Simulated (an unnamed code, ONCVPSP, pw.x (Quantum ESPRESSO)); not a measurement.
Equation-of-state test of one ONCV potential (radium (Ra))

```
Element                 : Ra
Generator               : ONCVPSP 4.0.1.1 (patched build)
Type                    : optimised norm-conserving Vanderbilt (ONCV)
Functional              : PBE
Relativity              : scalar-relativistic
Frozen core             : [Xe] 4f14 5d10
Valence charge          : 10
Reference configuration : 6s2 6p6 7s1.5 (charge +0.5)
Partial waves           : 6s+7s: rc 3.15 bohr, ncon 4, nbas 8, qcut 3.8 1/bohr, 2 projectors; 6p: rc 3.00 bohr, ncon 5, nbas 8, qcut 4.8 1/bohr, 1 projector; d scattering state at 0.33 Ha: rc 2.90 bohr, ncon 4, nbas 7, qcut 3.1 1/bohr, 2 projectors, debl 1.9 Ha; f scattering state at 0.12 Ha: rc 2.50 bohr, ncon 3, nbas 8, qcut 4.3 1/bohr, 3 projectors, debl 1.5 Ha
Local potential         : polynomial inside 1.90 bohr (lpopt 5, dvloc0 0 Ha)
Core correction         : Teter function, fcfact 4.75, rcfact 1.45
```

In the d channel the program set the typed energies aside and used 0.050, 1.950 Ha.

Atomic tests: cutoffs needed: 7.8 Ha and 9.5 Ha (the cutoffs (Ha) at which the residual kinetic energy of the hardest occupied pseudo-wave falls to 1 and 0.1 mHa per electron) The cutoffs count occupied waves only; projector 3 of the f channel, the hardest unoccupied one, needs 71 Ha at the loose tolerance.; ghost test: no bound ghost flagged; GHOST(+) flagged for s at 22.5 eV; largest excitation error: -12 meV (all-electron minus pseudo) for 6s2 6p6 7s0, out of 4 test configurations.

Crystal test: fcc Ra in pw.x 7.5, no spin, 9³ k-points, Fermi–Dirac smearing 0.01 Ry, cutoffs 50/200 Ry. The reference is all-electron LAPW (unnamed code) with the same functional, mesh and smearing; V0 and B0 come from Birch–Murnaghan fits to the pressures at five volumes. Errors are pseudo minus all-electron; Δ is the rms difference of the E(V) curves that follow from these fits, minima aligned, over ±6 % about the mean V0. Mesh and smearing are coarse, so the numbers serve the comparison and aren't converged zero-temperature values; the lattice is a test structure that the element need not adopt.

The all-electron pressure does not pass through zero within these volumes, so pressures are compared.

Problem. How far does the potential miss the all-electron equation of state?

Solution. mean pressure error (GPa): -0.04. The generator flags a localised state at positive energy (s at 22 eV).

| V (Å³/atom) | P all-electron (GPa) | P pseudo (GPa) |
| --- | --- | --- |
| 64.820 | 0.85 | 0.81 |
| 66.526 | 0.60 | 0.57 |
| 68.232 | 0.38 | 0.35 |
| 69.938 | 0.19 | 0.15 |
| 71.644 | 0.01 | -0.03 |

Problem. At the middle volume, how do free energy and pressure move when the wave cutoff is lowered (ecutrho kept at four times it)?

Solution.

| cutoff (Ry) | shift of F (meV/atom) | shift of P (GPa) |
| --- | --- | --- |
| 22 | +3.2 | -0.05 |
| 30 | +0.9 | -0.00 |
| 40 | +0.4 | -0.00 |

The run at the middle volume (35 k-points, 8 iterations) took about 36 s on one core of a shared host (Neoverse-N1, 64 threads, 124 GiB, load 57).
